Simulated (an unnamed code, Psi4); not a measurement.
Species: C4H5 (charge 0, doublet). SMILES: C=[C]C=C
Coordinates optimised at B3LYP-D3(BJ)/def2-TZVP (unnamed code):
```xyz
9

C      0.8696     1.6652    -0.1227
C      0.1066     0.6301     0.0387
C     -0.6871    -0.4439     0.2069
C     -0.3428    -1.7568    -0.0904
H      1.5364     2.0155     0.6625
H      0.8806     2.2317    -1.0515
H     -1.6792    -0.2534     0.6105
H      0.6296    -2.0016    -0.4934
H     -1.0451    -2.5599     0.0769
```
Charge 0, spin multiplicity 2.

Property: atomisation energy, in kcal/mol. Conventions: frozen cores in correlated levels; no spin-orbit coupling; LANL2DZ all-electron up to Ne; 6-311+G** with 5d; atomisation electronic, to ground-state atoms; non-relativistic; UHF or UKS for open shells; no dispersion term unless named; 6-31G* and kin with 6d, 5d where marked. First-principles rows: single points at B3LYP-D3(BJ) geometries (unnamed code). A UHF reference is markedly spin-contaminated in at least one set, which strains HF and MP2.

| level | program | atomisation energy (kcal/mol) |
|---|---|---|
| HF/LANL2DZ | unnamed code | 641.3 |
| PBE/STO-3G | unnamed code | 1081.3 |
| B3LYP/6-31G** | unnamed code | 908.1 |
| B3LYP/def2-SVP | unnamed code | 911.0 |
| wB97X-D/6-311+G** | Psi4 | 898.3 |
| MP2/LANL2DZ | unnamed code | 763.9 |
| B3LYP/def2-TZVPD | unnamed code | 905.0 |
| wB97M-V/def2-TZVPD | unnamed code | 905.3 |

No value to compare with is used here. The 6 habitual levels span 641.3 (HF/LANL2DZ) to 1081.3 kcal/mol (PBE/STO-3G); wB97M-V/def2-TZVPD gives 905.3.

The levels are drawn from those run, B3LYP/6-31G* more often than the rest, none by its result; runs whose electronic state is in doubt are left out.
